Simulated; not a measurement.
Born–Oppenheimer molecular dynamics of H₄N₂Si (7 atoms, charge 0, multiplicity 1). It starts from a relaxed structure.

These are results of UKS PBE0-D4/def2-SVP, not measurements.

| Property | Result |
| --- | --- |
| ensemble | NVE (velocity Verlet) |
| time step | 1 fs |
| steps asked | 150 |
| starting velocities drawn for | 300 K |
| seed | 187777 |

Frames 1 fs apart, positions in Å.

Velocities at 130.0 fs (Å/ps):

```
N 2.13 -3.55 0.97
Si 0.58 1.92 0.65
N -2.12 -0.29 -2.04
H -13.66 10.38 3.97
H 21.52 -5.43 -18.13
H -20.67 0.49 10.35
H -3.62 -5.68 0.74
```

```xyz
7
Properties=species:S:1:pos:R:3 time_fs=130.0 energy_less_start_eV=0.083 T=179
N -1.180 0.320 -0.323
Si -0.190 -1.082 -0.450
N 1.192 -0.367 0.328
H -2.129 0.356 -0.764
H -0.832 1.222 -0.036
H 1.294 0.619 0.621
H 2.051 -0.897 0.497
7
Properties=species:S:1:pos:R:3 time_fs=131.0 energy_less_start_eV=0.096 T=160
N -1.179 0.316 -0.322
Si -0.189 -1.080 -0.449
N 1.190 -0.367 0.326
H -2.136 0.367 -0.757
H -0.811 1.218 -0.054
H 1.273 0.616 0.630
H 2.046 -0.901 0.498
7
Properties=species:S:1:pos:R:3 time_fs=132.0 energy_less_start_eV=0.080 T=181
N -1.178 0.312 -0.322
Si -0.188 -1.078 -0.448
N 1.188 -0.368 0.325
H -2.129 0.378 -0.743
H -0.792 1.218 -0.071
H 1.252 0.606 0.639
H 2.037 -0.903 0.497
7
Properties=species:S:1:pos:R:3 time_fs=133.0 energy_less_start_eV=0.068 T=196
N -1.179 0.309 -0.323
Si -0.187 -1.076 -0.447
N 1.187 -0.368 0.323
H -2.111 0.389 -0.724
H -0.775 1.219 -0.087
H 1.232 0.592 0.647
H 2.027 -0.902 0.497
7
Properties=species:S:1:pos:R:3 time_fs=134.0 energy_less_start_eV=0.093 T=159
N -1.180 0.306 -0.324
Si -0.186 -1.074 -0.446
N 1.186 -0.368 0.321
H -2.091 0.399 -0.704
H -0.762 1.218 -0.103
H 1.214 0.578 0.656
H 2.018 -0.900 0.496
7
Properties=species:S:1:pos:R:3 time_fs=135.0 energy_less_start_eV=0.130 T=109
N -1.181 0.304 -0.324
Si -0.185 -1.073 -0.445
N 1.184 -0.369 0.318
H -2.080 0.410 -0.688
H -0.753 1.215 -0.119
H 1.199 0.568 0.668
H 2.014 -0.899 0.497
7
Properties=species:S:1:pos:R:3 time_fs=136.0 energy_less_start_eV=0.128 T=109
N -1.180 0.302 -0.324
Si -0.184 -1.071 -0.445
N 1.182 -0.370 0.316
H -2.086 0.422 -0.679
H -0.748 1.209 -0.135
H 1.186 0.564 0.684
H 2.014 -0.899 0.499
7
Properties=species:S:1:pos:R:3 time_fs=137.0 energy_less_start_eV=0.109 T=132
N -1.179 0.302 -0.324
Si -0.183 -1.071 -0.444
N 1.181 -0.371 0.313
H -2.106 0.433 -0.677
H -0.746 1.202 -0.149
H 1.176 0.565 0.703
H 2.019 -0.900 0.502
7
Properties=species:S:1:pos:R:3 time_fs=138.0 energy_less_start_eV=0.123 T=113
N -1.177 0.301 -0.324
Si -0.182 -1.070 -0.443
N 1.179 -0.373 0.310
H -2.131 0.443 -0.677
H -0.744 1.197 -0.162
H 1.168 0.565 0.723
H 2.026 -0.901 0.506
7
Properties=species:S:1:pos:R:3 time_fs=139.0 energy_less_start_eV=0.154 T=70
N -1.177 0.302 -0.324
Si -0.181 -1.070 -0.442
N 1.178 -0.374 0.308
H -2.151 0.448 -0.676
H -0.742 1.198 -0.173
H 1.163 0.562 0.743
H 2.031 -0.899 0.509
7
Properties=species:S:1:pos:R:3 time_fs=140.0 energy_less_start_eV=0.159 T=63
N -1.178 0.303 -0.324
Si -0.180 -1.070 -0.442
N 1.177 -0.374 0.306
H -2.158 0.449 -0.671
H -0.740 1.203 -0.181
H 1.160 0.553 0.761
H 2.034 -0.894 0.511
7
Properties=species:S:1:pos:R:3 time_fs=141.0 energy_less_start_eV=0.133 T=99
N -1.180 0.305 -0.325
Si -0.180 -1.071 -0.441
N 1.177 -0.374 0.305
H -2.151 0.445 -0.662
H -0.738 1.212 -0.187
H 1.159 0.538 0.777
H 2.033 -0.887 0.512
```

Of the whole run (150 fs, mean temperature of the second half 150 K): The conserved energy stayed within 0.84 meV per atom of its start (net change 0.3 meV per atom), so the integration is sound. The temperature averaged 0.50 of the 300 K drawn at the start: a run that starts near a minimum puts about half its kinetic energy into the potential. A run of 0.15 ps of so small a system gives no equilibrium averages.

Time of the run: 5.8 min on 1 thread of Arm Neoverse V2 (shared host), peak memory 0.15 GiB.
